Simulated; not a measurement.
Rock-salt MgSe was calculated with PBE (plane waves, PAW).

Numerical settings: plane-wave cutoff 500 eV, 10×10×10 k mesh, gaussian smearing 0.02 eV, scalar-relativistic PAW data made under PBE.

Cell (relaxed at this level):

MgSe has the cubic space group Fm-3m (No. 225), the rock salt structure, Pearson symbol cF8. Lattice parameters: a = b = c = 5.5086 Å, α = β = γ = 90.00°. Mg on 4a sees 6 Se at 2.754 Å (octahedral). Se on 4b has 6 Mg at 2.754 Å (octahedral). (Neighbours: up to the widest gap in distance over summed covalent radii, below 1.35, at either atom; cation-cation and far metal-metal contacts left out.)
(The calculation used a cell of 2 atoms; values per cell refer to that cell.)

Problem. Predict the band gap.

Solution. 
- band gap: 1.77 eV (on the SCF k mesh)

Spin–orbit coupling is not included.

Static lattice: no zero-point or thermal effects.

The result took very roughly 9 core-seconds.

The program is an electronic-structure code.
